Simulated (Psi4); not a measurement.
# [NO2]+ (SMILES O=[N+]=O) at r2SCAN/aug-pcseg-2 (sweep point 3)

What is the vertical electron affinity of [NO2]+ at r2SCAN/aug-pcseg-2 (sweep point 3)? 

The results are computed with Psi4 1.11.

### Step 1. Starting point

[NO2]+ has 3 atoms, charge +1, and is taken as a singlet. SMILES: `O=[N+]=O`. Geometry: relaxed at PBE0-D4/def2-TZVP.

Bond lengths: O1–N2 1.110 Å, N2–O3 1.110 Å. Angles: O1–N2–O3 180.0°.

### Step 2. A single-point energy at r2SCAN/aug-pcseg-2 (sweep point 3)

The input, no2.inp:

```
memory 1600 mb

molecule mol {
  1 1
  O     -0.572980     0.927020    -0.209580
  N     -0.000010    -0.000010     0.000000
  O      0.572990    -0.927010     0.209580
  units angstrom
  symmetry c1
}

set basis aug-pcseg-2
set puream true
set scf_type pk
set dft_radial_points 99
set dft_spherical_points 590

e, wfn = energy('r2scan', return_wfn=True)
```

On the command line:

```bash
$ psi4 -i no2.inp -o no2.out -n 1
```

no2.out:

```text
[...]
  Running in c1 symmetry.
[...]
  Nuclear repulsion =   68.664162171166481
[...]
  Multiplicity = 1
[...]
  Nalpha       = 11
  Nbeta        = 11
[...]
    Number of basis functions: 138
[...]
   @RKS iter   1:  -204.67200443545036    4.96724e-01   2.85652e-03 DIIS/ADIIS
[...]
   @RKS iter   8:  -204.72192616242955   -9.91845e-08   7.74844e-08 DIIS
[...]
    Orbital Energies [Eh]
    ---------------------
    Doubly Occupied:
       1A    -19.472537     2A    -19.472535     3A    -14.821804
       4A     -1.681757     5A     -1.573873     6A     -0.970010
       7A     -0.948010     8A     -0.948010     9A     -0.903464
      10A     -0.732285    11A     -0.732285
[...]
  @RKS Final Energy:  -204.72192616242955
   => Energetics <=
    Nuclear Repulsion Energy =             68.6641621711664811
    One-Electron Energy =                -407.0027025809944234
    Two-Electron Energy =                 157.1670768483812992
    DFT Exchange-Correlation Energy =     -23.5504626009829110
    Empirical Dispersion Energy =           0.0000000000000000
    VV10 Nonlocal Energy =                  0.0000000000000000
    Total Energy =                       -204.7219261624295541
[...]
 Multipole Moments:
 ------------------------------------------------------------------------------------
     Multipole            Electronic (a.u.)      Nuclear  (a.u.)        Total (a.u.)
 ------------------------------------------------------------------------------------
 L = 1.  Multiply by 2.5417464519 to convert [e a0] to [Debye]
 Dipole X            :         -0.0000115            0.0000001           -0.0000114
 Dipole Y            :          0.0000005           -0.0000000            0.0000005
 Dipole Z            :         -0.0000161            0.0000000           -0.0000161
 Magnitude           :                                                    0.0000198
[...]
```

Wall time 36 s (1 thread of Intel Xeon at 2.70GHz, shared host); peak memory 1 GiB.

### Step 3. Doublet neutral NO2

The input, input.in:

```
memory 1.6 GB

molecule {
  0 2
  O     -0.572980     0.927020    -0.209580
  N     -0.000010    -0.000010     0.000000
  O      0.572990    -0.927010     0.209580
  units angstrom
  symmetry c1
}

set reference uks
set puream true
set scf_type pk
set dft_radial_points 99
set dft_spherical_points 590
set maxiter 100

energy_value, wavefunction = energy('r2scan/aug-pcseg-2', return_wfn=True)
print_variables()
```

On the command line:

```bash
$ psi4 -i input.in -o input.out -n 1
```

input.out:

```text
[...]
  Running in c1 symmetry.
[...]
  Nuclear repulsion =   68.664162171166481
[...]
  Multiplicity = 2
[...]
  Nalpha       = 12
  Nbeta        = 11
[...]
    Number of basis functions: 138
[...]
   @UKS iter   1:  -204.89674216609529    2.71987e-01   3.71289e-03 ADIIS/DIIS
[...]
   @UKS iter   9:  -204.98320444041303   -7.29756e-08   2.18638e-07 DIIS
[...]
   @S^2 Observed:                7.538338788E-01
[...]
    Orbital Energies [Eh]
    ---------------------
    Alpha Occupied:
       1A    -19.056134     2A    -19.056132     3A    -14.359190
       4A     -1.289447     5A     -1.177837     6A     -0.610854
       7A     -0.587741     8A     -0.571673     9A     -0.539054
      10A     -0.374542    11A     -0.367393    12A     -0.092171
    Alpha Virtual:
      13A     -0.060600    14A     -0.008013    15A      0.049505
      16A      0.054905    17A      0.054921    18A      0.081884
      19A      0.101802    20A      0.103054    21A      0.117352
      22A      0.146802    23A      0.148581    24A      0.149492
      25A      0.200207    26A      0.217459    27A      0.217557
[...]
  @UKS Final Energy:  -204.98320444041303
   => Energetics <=
    Nuclear Repulsion Energy =             68.6641621711664811
    One-Electron Energy =                -415.8758841518567237
    Two-Electron Energy =                 166.2658056867123832
    DFT Exchange-Correlation Energy =     -24.0372881464351735
    Empirical Dispersion Energy =           0.0000000000000000
    VV10 Nonlocal Energy =                  0.0000000000000000
    Total Energy =                       -204.9832044404130329
[...]
 Multipole Moments:
 ------------------------------------------------------------------------------------
     Multipole            Electronic (a.u.)      Nuclear  (a.u.)        Total (a.u.)
 ------------------------------------------------------------------------------------
 L = 1.  Multiply by 2.5417464519 to convert [e a0] to [Debye]
 Dipole X            :         -0.0000104            0.0000001           -0.0000103
 Dipole Y            :          0.0000005           -0.0000000            0.0000005
 Dipole Z            :         -0.0000165            0.0000000           -0.0000165
 Magnitude           :                                                    0.0000194
[...]
```

Wall time 60 s (1 thread of Intel Xeon at 2.70GHz, shared host); peak memory 1 GiB.

### Step 4. Results

At r2SCAN/aug-pcseg-2 (sweep point 3):

| quantity | value |
| --- | --- |
| singlet [NO2]+: total energy | -204.72193 Eh |
| singlet [NO2]+: HOMO energy | -19.93 eV |
| singlet [NO2]+: LUMO energy | -11.75 eV |
| singlet [NO2]+: HOMO–LUMO gap | 8.17 eV |
| doublet neutral NO2: total energy | -204.98320 Eh |
| doublet neutral NO2: dipole moment | 0.00 D |
| doublet neutral NO2: HOMO energy (highest over α and β) | -2.51 eV |
| doublet neutral NO2: LUMO energy (lowest over α and β) | -1.65 eV |
| doublet neutral NO2: ⟨S²⟩ | 0.754 |
| vertical electron affinity (to the doublet neutral) | 7.110 eV |

In words: At fixed nuclei the extra electron is bound by 7.11 eV (164 kcal/mol).
